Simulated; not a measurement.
The input, for the program:

```yaml
crystal:
  periodic: [false, false, false]
  atoms:
    - {symbol: In, position_ang: [0.000000, 0.000000, 0.000000]}
    - {symbol: H, position_ang: [0.000000, 0.000000, 4.120000]}
basis:
  gaussian: {orbitals: def2-SVP}
total_charge: -1
magnetization: {spin_polarized: true, initial_magnetization: 1}
correlation: {method: ccsdt_q, electrons: outside_noble_gas, diis_vectors: 4}
scf: {lower_state_search: off}
output: {forces: true}
```

```sh
$ dft run in.yaml --threads 1 --pin off --events-out ev --progress --plain --max-ram 2393MiB
```

Log:

```
these checks for a lower state are left out or cut short: starts, cluster_reference, orbital_swaps, neighbouring_geometries, increment
645 factors; integrals over basis functions are off by at most 1.5e-7 eV
mean field evaluation 1: about -5160.5700 eV, gradient 7.7e0 eV
mean field evaluation 2: about -5160.5744 eV, gradient 7.7e0 eV
mean field evaluation 4: about -5161.5572 eV, gradient 8.6e-1 eV
mean field evaluation 8: about -5161.5746 eV, gradient 8.0e-2 eV
mean field evaluation 16: about -5162.0814 eV, gradient 7.1e-2 eV
mean field -5162.08161372 eV, -189.7030003197 hartree, gradient 7.0e-6 eV, S^2 1.623874; 0 other end points of the search recorded, 0 dependent functions left out
9 core orbitals not correlated: weight in the atoms' cores, before any rotation towards them, 1.000 or more for the frozen orbitals, at most 0.000 for the correlated occupied ones
reference -5162.08161372 eV, -189.7030003197 hartree; 3, 2 occupied and 19, 20 virtual orbitals, 645 factors
second order -0.91293033 eV of doubles, -0.00000000 eV of singles
cycle   1  -1.16624748 eV  change   -2.5e-1 eV  update   6.5e-2
cycle   2  -1.32835325 eV  change   -1.6e-1 eV  update   3.9e-2
cycle   3  -1.36011571 eV  change   -3.2e-2 eV  update   2.9e-2
cycle   4  -1.41063092 eV  change   -5.1e-2 eV  update   2.3e-2
cycle   5  -1.43353995 eV  change   -2.3e-2 eV  update   1.4e-2
...
cycle  48  -1.54472444 eV  change   -4.4e-7 eV  update   5.7e-7
cycle  49  -1.54472488 eV  change   -4.3e-7 eV  update   4.8e-7
cycle  50  -1.54472573 eV  change   -8.5e-7 eV  update   4.3e-7
cycle  51  -1.54472665 eV  change   -9.3e-7 eV  update   3.5e-7
cycle  52  -1.54472705 eV  change   -4.0e-7 eV  update   2.7e-7
cycle  53  -1.54472738 eV  change   -3.3e-7 eV  update   2.1e-7
cycle  54  -1.54472779 eV  change   -4.1e-7 eV  update   1.6e-7
cycle  55  -1.54472775 eV  change    4.6e-8 eV  update   9.4e-8
cycle  56  -1.54472782 eV  change   -7.1e-8 eV  update   7.9e-8
cycle  57  -1.54472786 eV  change   -4.3e-8 eV  update   6.7e-8
perturbative correction -0.00335356 eV, -0.0001232412 hartree
the calculation of the forces begins
Total energy: -5163.62969515 eV, -189.7598912628 hartree
Atom 0 at     0.000000     0.000000     0.000000 Å, force    -0.000000     0.000000     0.497890 eV/Å
Atom 1 at     0.000000     0.000000     4.120000 Å, force     0.000000    -0.000000    -0.497890 eV/Å
Dipole moment:    -0.000000     0.000000    -1.389940 e Å
Checks for a lower state left out: starts, cluster_reference, orbital_swaps, neighbouring_geometries, increment
```

Forces (eV/Å):
```
In   0.000  0.000  0.498
H    0.000  0.000 -0.498
```

Ran on 1 thread of Arm Neoverse V2, shared host: 9.5 s wall, 0.17 GiB peak host memory.
